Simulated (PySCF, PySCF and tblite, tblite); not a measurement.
# 2-methyl-1,3-dioxolane (C₄H₈O₂): a scan of pseudorotation, part 2 of 3

PySCF and tblite. Atoms count from 0. Earlier steps stand in the parts before.

## 9. Shieldings, coordinate held at 36: PBE0/pcSseg-1

What the job is given:

```
{"job": {"kind": "nmr", "xc": "PBE0", "basis": "pcSseg-1", "every": 2, "pop": false}, "charge": 0, "multiplicity": 1}
C      2.030183    -0.053924    -0.045684
C      0.616921     0.065214     0.501944
O     -0.130070    -1.118422     0.272695
C     -1.373292    -0.763274    -0.299190
C     -1.420820     0.762400    -0.140699
O     -0.058855     1.117032    -0.133405
H      2.568467     0.867246     0.153992
H      1.987220    -0.222303    -1.118183
H      2.533502    -0.888224     0.431780
H      0.643656     0.239453     1.598059
H     -1.387634    -1.057698    -1.356300
H     -2.176888    -1.276498     0.233862
H     -1.896803     1.040651     0.810701
H     -1.906202     1.280840    -0.966194
```

The log of the run:

```text
coarse grid: 11480 points
cycle   1  E = -307.1297653964  dE =  8.646e-01  |g| = 7.387e-01  |ddm| = 3.165e+00
cycle   2  E = -307.0443869659  dE =  8.538e-02  |g| = 1.024e+00  |ddm| = 1.251e+00
cycle   3  E = -307.2278327395  dE = -1.834e-01  |g| = 7.591e-02  |ddm| = 7.859e-01
cycle   4  E = -307.2287908765  dE = -9.581e-04  |g| = 2.811e-02  |ddm| = 5.918e-02
cycle   5  E = -307.2289698841  dE = -1.790e-04  |g| = 5.364e-03  |ddm| = 2.328e-02
cycle   6  E = -307.2289758595  dE = -5.975e-06  |g| = 8.175e-04  |ddm| = 4.000e-03
final grid: 110224 points
cycle   7  E = -307.2874326444  dE = -2.340e-05  |g| = 1.341e-02  |ddm| = 2.200e-02
cycle   8  E = -307.2874007392  dE =  3.191e-05  |g| = 1.914e-02  |ddm| = 1.853e-02
cycle   9  E = -307.2874647679  dE = -6.403e-05  |g| = 1.007e-03  |ddm| = 1.129e-02
cycle  10  E = -307.2874649941  dE = -2.262e-07  |g| = 1.346e-04  |ddm| = 9.523e-04
cycle  11  E = -307.2874649979  dE = -3.757e-09  |g| = 3.603e-05  |ddm| = 1.263e-04
cycle  12  E = -307.2874649980  dE = -1.376e-10  |g| = 2.365e-05  |ddm| = 3.965e-05
converged SCF energy = -307.2874649980

GIAO shielding tensors (ppm)
atom      isotropic    diamagn.    paramagn.     s11        s22        s33       span
  0 C      162.906     247.963     -85.056    149.251    152.748    186.720     37.470
  1 C       77.721     242.891    -165.170     41.375     82.155    109.633     68.258
  2 O      255.787     399.387    -143.600    152.198    267.415    347.748    195.549
  3 C      118.177     245.789    -127.612     84.344    105.910    164.276     79.932
  4 C      116.677     247.208    -130.531     76.878    106.919    166.235     89.358
  5 O      238.010     399.081    -161.071    161.378    246.243    306.411    145.033
  6 H       30.347      29.059       1.288     26.302     28.245     36.493     10.190
  7 H       30.538      30.091       0.447     27.100     29.030     35.485      8.386
  8 H       30.295      28.979       1.316     26.278     28.191     36.416     10.138
  9 H       26.292      30.481      -4.188     23.290     24.464     31.123      7.833
 10 H       27.673      29.888      -2.215     23.010     25.585     34.425     11.415
 11 H       27.621      28.875      -1.254     23.822     25.548     33.493      9.671
 12 H       27.731      29.716      -1.985     22.800     26.028     34.365     11.566
 13 H       27.479      29.179      -1.701     23.923     25.319     33.194      9.270
```

Run time: 18 s. Hardware: 1 thread of Intel Xeon at 2.70GHz, shared host; peak memory 0.79 GiB.

In short: HOMO -7.27 eV, LUMO 1.53 eV; dipole 1.21 D.

## 10. Shieldings, coordinate held at 108: PBE0/pcSseg-1

What the job is given:

```
{"job": {"kind": "nmr", "xc": "PBE0", "basis": "pcSseg-1", "every": 2, "pop": false}, "charge": 0, "multiplicity": 1}
C      2.074932     0.003953    -0.000092
C      0.617892    -0.042027     0.418901
O     -0.050456    -1.104495    -0.208148
C     -1.414322    -0.755176    -0.207458
C     -1.402708     0.788948    -0.227944
O     -0.055048     1.132412     0.021714
H      2.555055     0.857742     0.466778
H      2.132434     0.101264    -1.079981
H      2.566432    -0.913355     0.307238
H      0.533906    -0.150857     1.522819
H     -1.879459    -1.196920    -1.088402
H     -1.906842    -1.130793     0.700201
H     -2.053318     1.211180     0.546447
H     -1.684984     1.197497    -1.202034
```

The log of the run:

```text
coarse grid: 11480 points
cycle   1  E = -307.1303773626  dE =  8.693e-01  |g| = 7.397e-01  |ddm| = 3.162e+00
cycle   2  E = -307.0409391922  dE =  8.944e-02  |g| = 1.035e+00  |ddm| = 1.284e+00
cycle   3  E = -307.2287577116  dE = -1.878e-01  |g| = 7.554e-02  |ddm| = 8.133e-01
cycle   4  E = -307.2297108542  dE = -9.531e-04  |g| = 2.802e-02  |ddm| = 5.920e-02
cycle   5  E = -307.2298884977  dE = -1.776e-04  |g| = 5.302e-03  |ddm| = 2.303e-02
cycle   6  E = -307.2298943235  dE = -5.826e-06  |g| = 7.815e-04  |ddm| = 3.914e-03
final grid: 110224 points
cycle   7  E = -307.2877333444  dE = -2.132e-05  |g| = 1.363e-02  |ddm| = 2.227e-02
cycle   8  E = -307.2877000647  dE =  3.328e-05  |g| = 1.950e-02  |ddm| = 1.882e-02
cycle   9  E = -307.2877663103  dE = -6.625e-05  |g| = 1.024e-03  |ddm| = 1.165e-02
cycle  10  E = -307.2877665470  dE = -2.368e-07  |g| = 1.253e-04  |ddm| = 9.660e-04
cycle  11  E = -307.2877665504  dE = -3.399e-09  |g| = 2.700e-05  |ddm| = 1.134e-04
cycle  12  E = -307.2877665505  dE = -1.055e-10  |g| = 1.474e-05  |ddm| = 2.961e-05
converged SCF energy = -307.2877665505

GIAO shielding tensors (ppm)
atom      isotropic    diamagn.    paramagn.     s11        s22        s33       span
  0 C      164.429     247.578     -83.149    149.481    155.947    187.857     38.377
  1 C       79.101     243.862    -164.761     40.195     87.479    109.629     69.434
  2 O      235.162     399.220    -164.057    150.019    244.911    310.557    160.537
  3 C      118.204     246.745    -128.541     78.714    106.040    169.858     91.144
  4 C      118.876     245.717    -126.840     81.978    106.040    168.611     86.633
  5 O      245.075     399.433    -154.358    146.551    255.507    333.169    186.618
  6 H       30.259      28.848       1.412     26.133     28.175     36.470     10.336
  7 H       30.466      29.771       0.695     27.079     28.698     35.621      8.542
  8 H       30.294      28.878       1.416     26.197     28.121     36.563     10.366
  9 H       26.611      30.801      -4.190     23.863     24.523     31.447      7.583
 10 H       27.493      29.229      -1.736     23.861     25.251     33.366      9.504
 11 H       27.739      29.682      -1.943     23.084     26.039     34.092     11.008
 12 H       27.705      29.221      -1.516     23.704     25.639     33.772     10.067
 13 H       27.584      29.439      -1.855     23.309     25.444     33.998     10.689
```

Run time: 20 s. Hardware: 1 thread of Intel Xeon at 2.70GHz, shared host; peak memory 0.79 GiB.

Key values: HOMO -7.45 eV, LUMO 1.48 eV; dipole 1.30 D.

## 11. Shieldings, coordinate held at 180: PBE0/pcSseg-1

What the job is given:

```
{"job": {"kind": "nmr", "xc": "PBE0", "basis": "pcSseg-1", "every": 2, "pop": false}, "charge": 0, "multiplicity": 1}
C      1.943448     0.073858    -0.101223
C      0.613665    -0.130016     0.618270
O     -0.103754    -1.178312     0.004141
C     -1.435036    -0.748230    -0.172922
C     -1.288081     0.771981    -0.267479
O     -0.194367     1.029222     0.585600
H      2.472211     0.906250     0.352815
H      1.761766     0.289815    -1.150728
H      2.537254    -0.831181    -0.020532
H      0.796055    -0.364923     1.682807
H     -1.831880    -1.215348    -1.074034
H     -2.047248    -1.028471     0.695553
H     -2.151080     1.324672     0.103275
H     -1.058928     1.083814    -1.295796
```

The log of the run:

```text
coarse grid: 11480 points
cycle   1  E = -307.1293392218  dE =  8.608e-01  |g| = 7.360e-01  |ddm| = 3.167e+00
cycle   2  E = -307.0480750439  dE =  8.126e-02  |g| = 1.012e+00  |ddm| = 1.222e+00
cycle   3  E = -307.2266594423  dE = -1.786e-01  |g| = 7.773e-02  |ddm| = 7.612e-01
cycle   4  E = -307.2276686278  dE = -1.009e-03  |g| = 2.859e-02  |ddm| = 6.077e-02
cycle   5  E = -307.2278542004  dE = -1.856e-04  |g| = 5.417e-03  |ddm| = 2.370e-02
cycle   6  E = -307.2278603168  dE = -6.116e-06  |g| = 7.491e-04  |ddm| = 4.104e-03
final grid: 110224 points
cycle   7  E = -307.2866072556  dE = -2.250e-05  |g| = 1.401e-02  |ddm| = 2.205e-02
cycle   8  E = -307.2865711445  dE =  3.611e-05  |g| = 2.016e-02  |ddm| = 1.919e-02
cycle   9  E = -307.2866419704  dE = -7.083e-05  |g| = 9.334e-04  |ddm| = 1.179e-02
cycle  10  E = -307.2866421631  dE = -1.927e-07  |g| = 1.479e-04  |ddm| = 9.054e-04
cycle  11  E = -307.2866421679  dE = -4.788e-09  |g| = 2.291e-05  |ddm| = 1.355e-04
cycle  12  E = -307.2866421680  dE = -8.470e-11  |g| = 9.576e-06  |ddm| = 2.493e-05
converged SCF energy = -307.2866421680

GIAO shielding tensors (ppm)
atom      isotropic    diamagn.    paramagn.     s11        s22        s33       span
  0 C      162.201     248.428     -86.227    146.804    153.639    186.160     39.356
  1 C       77.237     242.549    -165.312     42.633     79.090    109.990     67.357
  2 O      249.771     399.059    -149.288    160.933    260.557    327.825    166.891
  3 C      116.630     246.494    -129.864     79.162    108.137    162.593     83.431
  4 C      118.903     246.797    -127.894     84.435    109.287    162.988     78.553
  5 O      254.926     398.775    -143.849    160.505    260.922    343.349    182.844
  6 H       30.471      29.233       1.237     26.414     28.262     36.736     10.322
  7 H       30.560      30.506       0.054     26.917     29.570     35.194      8.277
  8 H       30.462      29.269       1.194     26.515     28.438     36.434      9.919
  9 H       26.028      30.074      -4.046     23.264     24.139     30.682      7.419
 10 H       27.526      29.151      -1.625     23.898     25.495     33.185      9.287
 11 H       27.757      29.430      -1.674     22.734     25.739     34.797     12.063
 12 H       27.629      28.943      -1.314     23.908     25.543     33.436      9.529
 13 H       27.734      30.394      -2.660     23.237     25.690     34.274     11.037
```

It took 20 s on 1 thread of Intel Xeon at 2.70GHz, shared host; peak memory 0.78 GiB.

In short: HOMO -7.24 eV, LUMO 1.51 eV; dipole 1.17 D.

## 12. Shieldings, coordinate held at 252: PBE0/pcSseg-1

What the job is given:

```
{"job": {"kind": "nmr", "xc": "PBE0", "basis": "pcSseg-1", "every": 2, "pop": false}, "charge": 0, "multiplicity": 1}
C      1.760273     0.014926    -0.207308
C      0.613022    -0.083531     0.802326
O     -0.216481    -1.193360     0.542892
C     -1.313616    -0.743410    -0.227393
C     -1.207548     0.795150    -0.191449
O     -0.220871     1.045452     0.784661
H      2.378683     0.874475     0.033128
H      1.369637     0.126214    -1.215558
H      2.357320    -0.890518    -0.156947
H      1.016066    -0.188016     1.817824
H     -1.249637    -1.133519    -1.249478
H     -2.230334    -1.111291     0.241328
H     -2.127899     1.283733     0.129584
H     -0.904891     1.196643    -1.167455
```

The log of the run:

```text
coarse grid: 11480 points
cycle   1  E = -307.1280917503  dE =  8.612e-01  |g| = 7.360e-01  |ddm| = 3.168e+00
cycle   2  E = -307.0485324285  dE =  7.956e-02  |g| = 1.008e+00  |ddm| = 1.217e+00
cycle   3  E = -307.2252372514  dE = -1.767e-01  |g| = 8.136e-02  |ddm| = 7.565e-01
cycle   4  E = -307.2263701737  dE = -1.133e-03  |g| = 2.967e-02  |ddm| = 6.465e-02
cycle   5  E = -307.2265705264  dE = -2.004e-04  |g| = 5.459e-03  |ddm| = 2.450e-02
cycle   6  E = -307.2265766538  dE = -6.127e-06  |g| = 7.317e-04  |ddm| = 4.279e-03
final grid: 110224 points
cycle   7  E = -307.2851374350  dE = -2.504e-05  |g| = 1.399e-02  |ddm| = 2.481e-02
cycle   8  E = -307.2850999640  dE =  3.747e-05  |g| = 2.028e-02  |ddm| = 1.954e-02
cycle   9  E = -307.2851726648  dE = -7.270e-05  |g| = 9.358e-04  |ddm| = 1.202e-02
cycle  10  E = -307.2851728568  dE = -1.921e-07  |g| = 1.671e-04  |ddm| = 9.345e-04
cycle  11  E = -307.2851728628  dE = -5.927e-09  |g| = 2.771e-05  |ddm| = 1.633e-04
cycle  12  E = -307.2851728629  dE = -1.448e-10  |g| = 7.476e-06  |ddm| = 3.301e-05
converged SCF energy = -307.2851728629

GIAO shielding tensors (ppm)
atom      isotropic    diamagn.    paramagn.     s11        s22        s33       span
  0 C      166.814     248.957     -82.144    141.869    170.614    187.957     46.088
  1 C       77.941     244.168    -166.226     43.739     82.183    107.901     64.162
  2 O      254.278     398.192    -143.914    149.442    263.203    350.188    200.746
  3 C      120.251     246.009    -125.757     83.486    107.787    169.482     85.996
  4 C      120.965     247.098    -126.133     81.960    110.326    170.610     88.651
  5 O      248.446     397.908    -149.462    152.538    257.633    335.166    182.628
  6 H       30.834      29.512       1.322     26.618     28.454     37.429     10.812
  7 H       30.365      30.898      -0.533     25.950     30.274     34.871      8.920
  8 H       30.788      29.541       1.246     26.669     28.699     36.996     10.327
  9 H       25.899      29.738      -3.839     23.254     24.017     30.426      7.172
 10 H       27.611      29.795      -2.184     24.141     25.367     33.325      9.184
 11 H       27.625      28.895      -1.270     23.062     25.541     34.272     11.209
 12 H       27.543      28.966      -1.423     23.764     25.378     33.487      9.723
 13 H       27.594      30.433      -2.839     24.008     25.325     33.449      9.441
```

It took 22 s on 1 thread of Intel Xeon at 2.70GHz, shared host; peak memory 0.79 GiB.

Key values: HOMO -7.38 eV, LUMO 1.31 eV; dipole 1.50 D.

## 13. Shieldings, coordinate held at 324: PBE0/pcSseg-1

What the job is given:

```
{"job": {"kind": "nmr", "xc": "PBE0", "basis": "pcSseg-1", "every": 2, "pop": false}, "charge": 0, "multiplicity": 1}
C      1.840264    -0.079492    -0.172132
C      0.616915     0.091776     0.730488
O     -0.234758    -1.024537     0.704460
C     -1.222302    -0.754430    -0.264221
C     -1.391777     0.766535    -0.163463
O     -0.142852     1.215095     0.324429
H      2.480742     0.791135    -0.073070
H      1.530058    -0.174716    -1.209627
H      2.383186    -0.971354     0.126587
H      0.942079     0.231972     1.772779
H     -0.880677    -1.050899    -1.265319
H     -2.118002    -1.315236    -0.000776
H     -2.178635     1.034148     0.552919
H     -1.596135     1.241234    -1.125830
```

The log of the run:

```text
coarse grid: 11480 points
cycle   1  E = -307.1289759700  dE =  8.602e-01  |g| = 7.364e-01  |ddm| = 3.168e+00
cycle   2  E = -307.0493853227  dE =  7.959e-02  |g| = 1.008e+00  |ddm| = 1.217e+00
cycle   3  E = -307.2263298034  dE = -1.769e-01  |g| = 7.972e-02  |ddm| = 7.563e-01
cycle   4  E = -307.2274037434  dE = -1.074e-03  |g| = 2.924e-02  |ddm| = 6.286e-02
cycle   5  E = -307.2275981762  dE = -1.944e-04  |g| = 5.449e-03  |ddm| = 2.419e-02
cycle   6  E = -307.2276043118  dE = -6.136e-06  |g| = 7.737e-04  |ddm| = 4.221e-03
final grid: 110224 points
cycle   7  E = -307.2856932869  dE = -2.269e-05  |g| = 1.377e-02  |ddm| = 2.266e-02
cycle   8  E = -307.2856582731  dE =  3.501e-05  |g| = 1.978e-02  |ddm| = 1.908e-02
cycle   9  E = -307.2857273135  dE = -6.904e-05  |g| = 9.678e-04  |ddm| = 1.164e-02
cycle  10  E = -307.2857275192  dE = -2.057e-07  |g| = 1.481e-04  |ddm| = 9.396e-04
cycle  11  E = -307.2857275239  dE = -4.683e-09  |g| = 2.592e-05  |ddm| = 1.412e-04
cycle  12  E = -307.2857275240  dE = -9.868e-11  |g| = 1.371e-05  |ddm| = 3.113e-05
converged SCF energy = -307.2857275240

GIAO shielding tensors (ppm)
atom      isotropic    diamagn.    paramagn.     s11        s22        s33       span
  0 C      163.693     248.832     -85.139    142.285    161.096    187.699     45.414
  1 C       77.296     243.212    -165.915     42.894     79.942    109.054     66.160
  2 O      248.858     398.172    -149.314    159.588    253.886    333.101    173.513
  3 C      119.931     247.418    -127.487     81.949    110.656    167.188     85.239
  4 C      118.040     245.631    -127.591     82.575    106.552    164.993     82.417
  5 O      257.800     398.827    -141.028    153.917    269.177    350.306    196.389
  6 H       30.610      29.459       1.150     26.712     28.609     36.508      9.796
  7 H       30.462      30.781      -0.319     26.437     30.047     34.901      8.464
  8 H       30.712      29.460       1.252     26.509     28.373     37.254     10.745
  9 H       25.890      29.820      -3.930     23.345     23.945     30.380      7.035
 10 H       27.634      30.643      -3.010     23.575     25.605     33.721     10.146
 11 H       27.578      29.029      -1.451     24.006     25.403     33.325      9.319
 12 H       27.707      29.052      -1.344     22.650     25.617     34.854     12.204
 13 H       27.545      29.269      -1.724     23.991     25.499     33.145      9.154
```

Wall time 23 s (1 thread of Intel Xeon at 2.70GHz, shared host); peak memory 0.78 GiB.

In short: HOMO -7.26 eV, LUMO 1.41 eV; dipole 1.34 D.

## 14. Couplings, coordinate held at 0: B3LYP/6-31G*+pcJ-1

What the job is given:

```
{"job": {"kind": "j", "xc": "B3LYP", "basis": {"default": "6-31G*", "H": "pcJ-1"}, "nuclei": ["H"], "every": 4, "pop": false}, "charge": 0, "multiplicity": 1}
C      1.943105    -0.085761    -0.113263
C      0.616489     0.099259     0.617004
O     -0.200236    -1.051850     0.539906
C     -1.292487    -0.751677    -0.300767
C     -1.430290     0.763278    -0.138752
O     -0.095105     1.176831     0.048146
H      2.549409     0.805259     0.014296
H      1.759900    -0.244849    -1.172677
H      2.460166    -0.946977     0.298512
H      0.803435     0.290383     1.689474
H     -1.063204    -1.017553    -1.341892
H     -2.158023    -1.316510     0.044466
H     -2.034982     1.008877     0.745314
H     -1.830127     1.269639    -1.016730
```

The log of the run:

```text
coarse grid: 11480 points
cycle   1  E = -307.6004601123  dE =  8.356e-01  |g| = 7.992e-01  |ddm| = 3.177e+00
cycle   2  E = -307.4669159658  dE =  1.335e-01  |g| = 1.169e+00  |ddm| = 1.545e+00
cycle   3  E = -307.7222886665  dE = -2.554e-01  |g| = 9.086e-02  |ddm| = 9.842e-01
cycle   4  E = -307.7238189615  dE = -1.530e-03  |g| = 3.453e-02  |ddm| = 8.630e-02
cycle   5  E = -307.7241056237  dE = -2.867e-04  |g| = 6.098e-03  |ddm| = 3.049e-02
cycle   6  E = -307.7241137139  dE = -8.090e-06  |g| = 9.096e-04  |ddm| = 5.310e-03
final grid: 110224 points
cycle   7  E = -307.6757200372  dE = -3.294e-05  |g| = 6.698e-03  |ddm| = 1.921e-02
cycle   8  E = -307.6757126147  dE =  7.422e-06  |g| = 9.087e-03  |ddm| = 1.118e-02
cycle   9  E = -307.6757301750  dE = -1.756e-05  |g| = 9.132e-04  |ddm| = 6.444e-03
cycle  10  E = -307.6757303397  dE = -1.648e-07  |g| = 1.697e-04  |ddm| = 8.971e-04
cycle  11  E = -307.6757303455  dE = -5.747e-09  |g| = 3.455e-05  |ddm| = 1.553e-04
cycle  12  E = -307.6757303456  dE = -1.330e-10  |g| = 2.340e-05  |ddm| = 4.218e-05
converged SCF energy = -307.6757303456

Indirect spin-spin couplings (Hz)
  i      j    bonds     total        FC       PSO       DSO        SD
  6 H    7 H    2    -13.655   -13.211     2.052    -2.496         -
  6 H    8 H    2    -13.649   -13.148     2.206    -2.707         -
  6 H    9 H    3      2.303     2.275     0.183    -0.156         -
  6 H   10 H    5     -0.471    -0.124     0.733    -1.081         -
  6 H   12 H    5     -0.435    -0.013     0.953    -1.374         -
  6 H   13 H    5     -0.244     0.104     0.754    -1.102         -
  7 H    8 H    2    -13.160   -12.705     2.064    -2.518         -
  7 H    9 H    3     10.254    11.166     1.850    -2.762         -
  7 H   10 H    5      0.439     0.029    -1.044     1.454         -
  7 H   11 H    5     -0.437    -0.026     0.853    -1.264         -
  7 H   12 H    5     -0.346     0.144     1.096    -1.587         -
  8 H    9 H    3      1.900     1.901     0.239    -0.241         -
  8 H   10 H    5     -0.156     0.055     0.395    -0.606         -
  8 H   12 H    5     -0.339     0.128     1.053    -1.520         -
  8 H   13 H    5     -0.256     0.226     1.050    -1.531         -
  9 H   11 H    4     -1.246    -0.700     1.153    -1.698         -
  9 H   13 H    4     -1.275    -0.532     1.574    -2.317         -
 10 H   11 H    2     -7.417    -6.972     1.750    -2.195         -
 10 H   12 H    3     10.134    11.034     1.724    -2.625         -
 10 H   13 H    3      5.880     5.750    -0.077     0.207         -
 11 H   12 H    3      6.023     5.895    -0.059     0.186         -
 11 H   13 H    3      0.102     0.551     0.968    -1.417         -
 12 H   13 H    2     -7.599    -7.141     1.771    -2.229         -
```

It took 25 s on 1 thread of Intel Xeon at 2.70GHz, shared host; peak memory 0.81 GiB.

This run: HOMO -6.78 eV, LUMO 1.38 eV; dipole 1.08 D.

(Part 2 of 3 ends here.)
